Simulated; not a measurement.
Ideal-gas functions of C$_{2}$H$_{3}$FN$_{2}$, SMILES `FC1N=CN1` at 298.15 K and 1 bar, from a frequency run at PBE0-D4/def2-TZVP.

Molar mass 74.06 g/mol, point group C1 (symmetry number 1), electronic degeneracy 1, moments of inertia 41.94, 90.776, 116.178 u Å². Harmonic wavenumbers (cm⁻¹, unscaled): 276, 429, 558, 719, 944, 948, 1002, 1042, 1124, 1163, 1233, 1278, 1366, 1393, 1646, 3112, 3186, 3571.

Use S(trans) = R[1.5 ln M + 2.5 ln T − 1.1517]; rotational temperatures θ = 24.2544 K / I; S(rot) = R[ln(√π/σ · √(T³/θAθBθC)) + 1.5]; for each mode x = 1.438777 ν̃/T, S = R[x/(eˣ − 1) − ln(1 − e⁻ˣ)] and H = RT x/(eˣ − 1); 1 cm⁻¹ = 0.0119627 kJ/mol; R = 8.31446 J/(mol·K).

Task: By hand: the entropy, in J/(mol·K).

Result: Translation 162.5. Rotation: θ = 0.5783, 0.2672, 0.2088 K, giving 102.6. Vibration, mode by mode: 6.52, 3.61, 2.21, 1.19, 0.49, 0.48, 0.39, 0.33, 0.24, 0.20, 0.15, 0.13, 0.09, 0.08, 0.03, 0.00, 0.00, 0.00, in all 16.1. Electronic 0.0. Sum 281.2 J/(mol·K).

Task: By hand: H − E and G − E in kJ/mol, counted from the electronic energy.

Result: Zero-point energy ½ × 24990 × 0.0119627 = 149.5; thermal vibration 3.3; translation, rotation and pV give 4 RT = 9.9. H − E = 162.7 kJ/mol, and G − E = 162.7 − 298.15 × 281.2/1000 = 78.9 kJ/mol.

Vibration gives 6 % of the entropy. The sum counts one conformer and one mirror image; others add a mixing term.

Wall-clock times of runs on this molecule (8 atoms): PBE0-D4/def2-TZVP relaxation, 26 s; PBE0-D4/def2-TZVP vibrational analysis, 98 s. They ran on 2 threads of Arm Neoverse V2. The hosts were shared, and the program was a development build.
